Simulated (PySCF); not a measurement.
Circular dichroism: SMILES N[C@@]12CC[C@@H]1C2, C₅H₉N

Geometry:
```csv
atom,x (Å),y (Å),z (Å)
N1,-1.410,0.106,-1.431
C2,-0.523,-0.024,-0.331
C3,0.603,-1.058,-0.164
C4,1.469,0.034,0.500
C5,0.335,1.035,0.322
C6,-0.888,0.514,1.019
H7,-0.909,0.091,-2.313
H8,-2.102,-0.636,-1.439
H9,0.359,-1.921,0.455
H10,1.010,-1.403,-1.113
H11,2.359,0.282,-0.075
H12,1.755,-0.158,1.534
H13,0.461,2.076,0.081
H14,-1.739,1.177,1.035
H15,-0.785,-0.106,1.898
```

Computed with TDDFT CAM-B3LYP/aug-cc-pVDZ circular dichroism and optical rotation, one conformer, gas phase in PySCF. Geometry: GFN2-xTB.

The molecule is flexible and this is one conformer; a measurement averages over conformers.

What are the CIP labels of the stereocentres?

C2 R, C5 R.

List the lowest 12 singlet excitations with oscillator and rotatory strengths.

Rotatory strengths R in 10⁻⁴⁰ esu² cm², velocity form and length form (origin at the centre of mass); f in length form.
```csv
state,E (eV),λ (nm),f,R (velocity),R (length),main
1,5.73,216,0.033,+11.8,+11.7,"HOMO→LUMO 0.76, HOMO→LUMO+1 0.09"
2,6.47,192,0.001,+1.5,+1.5,"HOMO→LUMO+1 0.50, HOMO→LUMO+2 0.19"
3,6.61,187,0.030,-11.7,-12.0,"HOMO−1→LUMO 0.40, HOMO→LUMO+2 0.40"
4,6.70,185,0.005,+15.7,+16.0,"HOMO−1→LUMO 0.41, HOMO→LUMO+1 0.22"
5,6.88,180,0.0004,+0.1,+0.2,HOMO→LUMO+3 0.86
6,7.06,176,0.003,-1.1,-1.1,"HOMO−1→LUMO+1 0.59, HOMO−1→LUMO+2 0.10"
7,7.14,174,0.026,-9.5,-9.5,"HOMO−1→LUMO+2 0.35, HOMO→LUMO+4 0.27"
8,7.24,171,0.007,+4.7,+5.0,"HOMO→LUMO+5 0.43, HOMO−1→LUMO+2 0.28"
9,7.30,170,0.012,+4.2,+4.2,"HOMO→LUMO+4 0.47, HOMO−1→LUMO+2 0.15"
10,7.42,167,0.021,+1.3,+1.5,"HOMO−1→LUMO+3 0.71, HOMO→LUMO+6 0.13"
11,7.49,166,0.005,-8.6,-8.4,"HOMO→LUMO+6 0.65, HOMO−1→LUMO+3 0.13"
12,7.60,163,0.028,-15.0,-15.6,"HOMO→LUMO+7 0.53, HOMO→LUMO+9 0.12"
```

Among the states computed, the strongest CD band (largest |R|) is state 4. The largest dissymmetry factor in size, g = 4R/(D+G), with D and G the electric and magnetic dipole strengths, is +0.033 for state 4 (velocity form, f = 0.005), among bands with |R| over 0.5. The mirror image has the same energies and oscillator strengths and all R with the opposite sign.

Timing: the PySCF run behind this (15 atoms in its input) took 54 s (wall time) on one thread of Intel Xeon Platinum 8488C, with a peak memory of 0.92 GiB. The host was shared with other jobs.
